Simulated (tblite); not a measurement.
**C5H12S (ethyl isopropyl sulfide) at IPEA1-xTB**

What is the vertical singlet–triplet gap of C5H12S (ethyl isopropyl sulfide) at IPEA1-xTB? The job is set up through a Python script.

The results are computed with tblite 0.8.0.

13 further runs of the same task are left out: 13 set aside as unsound or not needed.

**1. The molecule**

C5H12S has 18 atoms, charge 0, and is taken as a singlet. As SMILES, `CCSC(C)C`. The shape is that of a GFN2-xTB optimisation. This is one conformer, not always the lowest.

Some bond lengths: C1–C2 1.517 Å, C2–S3 1.832 Å, S3–C4 1.840 Å, C4–C5 1.520 Å, C4–C6 1.520 Å, C1–H7 1.088 Å, C1–H8 1.087 Å, C1–H9 1.087 Å, C2–H10 1.090 Å, C2–H11 1.090 Å, C4–H12 1.094 Å, C5–H13 1.089 Å, C5–H14 1.088 Å, C5–H15 1.088 Å, C6–H16 1.088 Å, C6–H17 1.088 Å. Some angles: C1–C2–S3 109.2°, C2–S3–C4 103.1°, S3–C4–C5 111.7°, S3–C4–C6 111.7°, C5–C4–C6 112.6°, C1–C2–H10 110.8°, C1–C2–H11 110.7°, S3–C2–H10 108.1°, S3–C2–H11 108.0°, C2–C1–H7 110.0°.

**2. Energy and forces at IPEA1-xTB**

Contents of start.xyz:

```xyz
18

C      1.062680    -0.144320     2.679660
C      0.577730     0.234910     1.293170
S     -0.109780    -1.249430     0.469050
C     -0.628020    -0.611290    -1.177430
C      0.559180    -0.120570    -1.989300
C     -1.723880     0.434900    -1.055520
H      1.474710     0.728630     3.182240
H      0.240110    -0.536250     3.273120
H      1.832710    -0.908970     2.614020
H     -0.210990     0.984730     1.351520
H      1.401370     0.607920     0.684700
H     -1.036570    -1.514880    -1.638740
H      0.248760     0.073870    -3.014560
H      1.347590    -0.869670    -2.001470
H      0.958850     0.803440    -1.575770
H     -1.332370     1.362560    -0.642660
H     -2.523910     0.074390    -0.413010
H     -2.138190     0.650030    -2.039010
```

Contents of xtb_job.py:

```python
import json
import numpy as np
from tblite.interface import Calculator
from tblite.interface import symbols_to_numbers

symbols = list(map(str, np.loadtxt("start.xyz", skiprows=2, usecols=0, dtype=str, ndmin=1)))
numbers = np.array(symbols_to_numbers(symbols))
positions = np.loadtxt("start.xyz", skiprows=2, usecols=(1, 2, 3), ndmin=2) / 0.5291772

tb = Calculator("IPEA1-xTB", numbers, positions, charge=0, uhf=0)
tb.set("verbosity", 0)
tb.set("accuracy", 0.1)
tb.add("spin-polarization", 1.0)
sp = tb.singlepoint()

print(f"E(total): {sp.get('energy') * 627.5095:.8f} kcal/mol")
eps = np.atleast_2d(sp.get("orbital-energies")) * 27.211386
occ = np.atleast_2d(sp.get("orbital-occupations"))
filled = occ.sum(axis=0) if eps.shape[0] == 1 else occ[0]
homo = np.nonzero(filled > 0.5)[0].max()
print("  MO   occupation   energy/eV")
for i in range(max(0, homo - 4), min(eps.shape[1], homo + 5)):
    print(f"{i + 1:4d} {filled[i]:10.4f} {eps[0, i]:12.4f}")
mu = sp.get("dipole") * 2.541746
print(f"|mu|: {np.linalg.norm(mu):.4f} D, components " + " ".join(f"{c:.4f}" for c in mu))
q = sp.get("charges")
g = sp.get("gradient")
print("atom     charge      dE/dx        dE/dy        dE/dz   (Eh/bohr)")
for i, s in enumerate(symbols):
    print(f"{s:<2}{i + 1:<3} {q[i]:9.4f} {g[i, 0]:12.7f} {g[i, 1]:12.7f} {g[i, 2]:12.7f}")
print(f"gradient norm {np.linalg.norm(g):.6f} Eh/bohr")
out = {k: np.asarray(sp.get(k)).tolist() for k in ("energy", "gradient", "charges", "dipole", "orbital-energies", "orbital-occupations")}
out.update(symbols=symbols, positions=(positions * 0.529177210903).tolist())
json.dump(out, open("results.json", "w"))
```

Command:

```bash
$ python xtb_job.py
```

The program printed:

```text
E(total): -14206.67430374 kcal/mol
  MO   occupation   energy/eV
  15     1.0000     -13.5664
  16     1.0000     -13.4046
  17     1.0000     -12.7080
  18     1.0000     -12.3519
  19     1.0000     -10.5801
  20     0.0000      -5.9081
  21     0.0000      -5.5519
  22     0.0000      -4.5740
  23     0.0000      -3.8590
|mu|: 2.1135 D, components 0.1263 1.9425 -0.8233
atom     charge      dE/dx        dE/dy        dE/dz   (Eh/bohr)
C 1     -0.0623    0.0048828    0.0033017    0.0094677
C 2     -0.0074    0.0005148    0.0008259    0.0009112
S 3     -0.1788   -0.0018634   -0.0100670    0.0013891
C 4      0.0150    0.0004629    0.0040897   -0.0016763
C 5     -0.0588    0.0037699    0.0010976   -0.0060831
C 6     -0.0588   -0.0061455    0.0037111   -0.0020847
H 7      0.0263   -0.0010190   -0.0024345   -0.0010344
H 8      0.0293    0.0027602    0.0008294   -0.0028269
H 9      0.0293   -0.0034764    0.0023589   -0.0003097
H 10     0.0330   -0.0011471    0.0003772    0.0012294
H 11     0.0330    0.0017230   -0.0002963    0.0000526
H 12     0.0422   -0.0006737   -0.0008448   -0.0011386
H 13     0.0250    0.0009559   -0.0005731    0.0032197
H 14     0.0280   -0.0027454    0.0019938    0.0004231
H 15     0.0259   -0.0015603   -0.0019920   -0.0011848
H 16     0.0259   -0.0005966   -0.0023054   -0.0015951
H 17     0.0280    0.0028240    0.0006062   -0.0018555
H 18     0.0251    0.0013340   -0.0006786    0.0030965
gradient norm 0.021782 Eh/bohr
```

It took 0.43 s on 1 thread of Intel Xeon at 2.50GHz (Skylake/Cascade Lake), shared host.

**3. The triplet at the same level**

Contents of geom.xyz:

```xyz
18

C      1.062680    -0.144320     2.679660
C      0.577730     0.234910     1.293170
S     -0.109780    -1.249430     0.469050
C     -0.628020    -0.611290    -1.177430
C      0.559180    -0.120570    -1.989300
C     -1.723880     0.434900    -1.055520
H      1.474710     0.728630     3.182240
H      0.240110    -0.536250     3.273120
H      1.832710    -0.908970     2.614020
H     -0.210990     0.984730     1.351520
H      1.401370     0.607920     0.684700
H     -1.036570    -1.514880    -1.638740
H      0.248760     0.073870    -3.014560
H      1.347590    -0.869670    -2.001470
H      0.958850     0.803440    -1.575770
H     -1.332370     1.362560    -0.642660
H     -2.523910     0.074390    -0.413010
H     -2.138190     0.650030    -2.039010
```

Contents of job.py:

```python
import json
import numpy as np
from tblite.interface import Calculator
from tblite.interface import symbols_to_numbers

symbols = list(map(str, np.loadtxt("geom.xyz", skiprows=2, usecols=0, dtype=str, ndmin=1)))
numbers = np.array(symbols_to_numbers(symbols))
positions = np.loadtxt("geom.xyz", skiprows=2, usecols=(1, 2, 3), ndmin=2) / 0.52917721

calc = Calculator("IPEA1-xTB", numbers, positions, charge=0, uhf=2)
calc.set("accuracy", 0.1)
calc.add("spin-polarization", 1.0)
res = calc.singlepoint()

print(f"total energy: {res.get('energy') * 27.211386:.8f} eV")
eps = np.atleast_2d(res.get("orbital-energies")) * 27.211386
occ = np.atleast_2d(res.get("orbital-occupations"))
filled = occ.sum(axis=0) if eps.shape[0] == 1 else occ[0]
homo = np.nonzero(filled > 0.5)[0].max()
print(f"HOMO {eps[0, homo]:.4f} eV")
if homo + 1 < eps.shape[1]:
    print(f"LUMO {eps[0, homo + 1]:.4f} eV, gap {eps[0, homo + 1] - eps[0, homo]:.4f} eV")
mu = res.get("dipole") * 2.541746
print(f"|mu|: {np.linalg.norm(mu):.4f} D, components " + " ".join(f"{c:.4f}" for c in mu))
q = res.get("charges")
g = res.get("gradient")
print("atom     charge      dE/dx        dE/dy        dE/dz   (Eh/bohr)")
for i, s in enumerate(symbols):
    print(f"{s:<2}{i + 1:<3} {q[i]:9.4f} {g[i, 0]:12.7f} {g[i, 1]:12.7f} {g[i, 2]:12.7f}")
print(f"gradient norm {np.linalg.norm(g):.6f} Eh/bohr")
out = {k: np.asarray(res.get(k)).tolist() for k in ("energy", "gradient", "charges", "dipole", "orbital-energies", "orbital-occupations")}
out.update(symbols=symbols, positions=(positions * 0.529177210903).tolist())
json.dump(out, open("results.json", "w"))
```

Command:

```bash
$ python job.py
```

The program printed:

```text
------------------------------------------------------------
  cycle        total energy    energy error   density error
------------------------------------------------------------
      1     -22.41440158151  -2.2776888E+01   3.3672919E-01
      2     -22.41235659139   2.0449901E-03   2.0589982E-01
      3     -22.15362785434   2.5872874E-01   1.3548756E-01
      4     -22.43793318648  -2.8430533E-01   3.7147888E-02
      5     -22.45703529818  -1.9102112E-02   1.5916556E-02
      6     -22.45766252316  -6.2722499E-04   9.6596217E-03
      7     -22.45727190366   3.9061950E-04   7.6472110E-03
      8     -22.45802437219  -7.5246852E-04   1.1779587E-03
      9     -22.45803501582  -1.0643631E-05   5.6648214E-04
     10     -22.45803785141  -2.8355894E-06   3.1426874E-04
     11     -22.45803853628  -6.8487237E-07   1.5493827E-04
     12     -22.45803865587  -1.1959403E-07   7.0910883E-05
     13     -22.45803869018  -3.4307249E-08   1.2692619E-05
     14     -22.45803868978   3.9769432E-10   1.0167947E-05
     15     -22.45803869053  -7.4724937E-10   2.6556284E-06
     16     -22.45803869056  -3.0155434E-11   1.1816969E-06
------------------------------------------------------------

 total:                                   0.078 sec
total energy: -611.11435961 eV
HOMO -6.0700 eV
LUMO -5.5746 eV, gap 0.4953 eV
|mu|: 2.8120 D, components -0.4923 1.7047 -2.1814
atom     charge      dE/dx        dE/dy        dE/dz   (Eh/bohr)
C 1     -0.0762    0.0049043    0.0032879    0.0094606
C 2     -0.0204   -0.0028225   -0.0134186    0.0013039
S 3      0.0271   -0.0025140    0.0286514   -0.0227601
C 4     -0.0049    0.0041712   -0.0134059    0.0174016
C 5     -0.0579    0.0026698   -0.0019272   -0.0024774
C 6     -0.0579   -0.0042640   -0.0000855    0.0003306
H 7     -0.0158   -0.0000383   -0.0008174    0.0004100
H 8     -0.0102    0.0018437    0.0000886   -0.0026017
H 9     -0.0100   -0.0030232    0.0013010   -0.0006388
H 10     0.0376   -0.0003377   -0.0007468    0.0029834
H 11     0.0375    0.0019503   -0.0013778    0.0020336
H 12     0.0239   -0.0014414   -0.0013480   -0.0026766
H 13     0.0141   -0.0006424    0.0002482    0.0012556
H 14     0.0239   -0.0028919    0.0026961    0.0004713
H 15     0.0254   -0.0014676   -0.0018840   -0.0013045
H 16     0.0255   -0.0006758   -0.0021580   -0.0016367
H 17     0.0240    0.0032212    0.0011799   -0.0020381
H 18     0.0142    0.0013581   -0.0002839    0.0004832
gradient norm 0.047942 Eh/bohr
```

Wall time 0.47 s (1 thread of Intel Xeon at 2.50GHz (Skylake/Cascade Lake), shared host).

**4. What came out**

At IPEA1-xTB:

| quantity | value |
| --- | --- |
| singlet: total energy | -22.63978 Eh |
| singlet: dipole moment | 2.11 D |
| singlet: HOMO energy | -10.58 eV |
| singlet: LUMO energy | -5.91 eV |
| singlet: HOMO–LUMO gap | 4.67 eV |
| singlet: largest force on an atom | 0.573 eV/Å |
| triplet: total energy | -22.45804 Eh |
| triplet: dipole moment | 2.81 D |
| triplet: HOMO energy (as the program lists it) | -6.07 eV |
| triplet: LUMO energy (as the program lists it) | -5.57 eV |
| triplet: largest force on an atom | 1.886 eV/Å |
| vertical energy of the triplet above the singlet | 4.945 eV |

**Reading.** At this shape the triplet lies 4.95 eV (114 kcal/mol) above the singlet. The largest force (singlet) is 0.57 eV/Å: the shape isn't a stationary point for this species at this level.
